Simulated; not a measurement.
Saddle point of CH3FOS2, closed shell (CH₂OS₂ ([OH][C]([S])[SH]) + HF → CH₂OS₂ ([O][C]([SH])[SH]) + HF; bonds formed: H1–F7, S5–H6; bonds broken: H1–O2, H6–F7), PBE0-D4/def2-TZVP structure:

```csv
atom,x (Å),y (Å),z (Å)
H1,-1.1064,-0.7541,0.3624
O2,-0.2056,-0.2384,0.8788
C3,0.4892,0.3160,-0.0165
S4,1.9225,1.1805,0.4424
S5,0.1109,0.2743,-1.6756
H6,-1.1238,-0.5655,-1.2862
F7,-1.8678,-1.1431,-0.4619
H8,1.7810,0.9304,1.7565
```

Energies are electronic, without zero-point energy. Barriers and step energies count from the start structure reached by relaxing down the imaginary mode; all methods use the PBE0-D4 structures, on which another method's saddle can fall below an end. Basis: def2-TZVPP, with def2-QZVPP for the basis limit; cores frozen in the correlated methods. B3LYP uses VWN-RPA correlation. Extrapolation: Hartree–Fock as exp(−7.88 √X), correlation as X^−2.97.

```tsv
method	barrier (eV)	step energy (eV)
SPW92	0.013	0.075
PBE-D4	0.197	-0.080
BLYP-D4	?	-0.153
r2SCAN-D4	0.249	-0.092
B97M-V	0.430	-0.130
PBE0-D4	0.338	-0.071
B3LYP-D4	0.375	-0.134
r2SCAN0-D4	?	-0.076
BHLYP-D4	0.535	-0.139
CAM-B3LYP-D4	?	-0.127
wB97X-V	0.395	-0.147
wB97M-V	0.443	-0.097
B2PLYP	0.410	-0.135
PBE-QIDH	0.423	-0.083
RPA on PBE	0.412	-0.161
HF	0.857	-0.255
MP2	0.423	-0.107
CCSD	0.540	-0.167
CCSD(T)	0.465	-0.142
```

(1) Fill in the withheld barriers. (An estimate is asked for; the value comes from the calculation.)

The T1 diagnostic stays at or below 0.017.

Results:

(1) By the calculation: r2SCAN0-D4 0.369; CAM-B3LYP-D4 0.372; BLYP-D4 0.272 eV. Each is the energy of the saddle less that of the start structure, by the same method.

For comparison, the barrier by CCSD(T) at an estimated basis limit (MP2 extrapolated from triple and quadruple zeta, plus CCSD(T) − MP2 in triple zeta) is 0.486 eV.

Labels in which every atom is bracketed show which atoms are joined, not bond orders.

For scale, one of the runs: CCSD(T)/def2-TZVPP, 219 basis functions (an equivalent command: `dft run in.yaml --threads 4`). Time: 110 s of wall clock on 4 CPU threads; the host was shared. Peak host memory: 3.4 GiB.
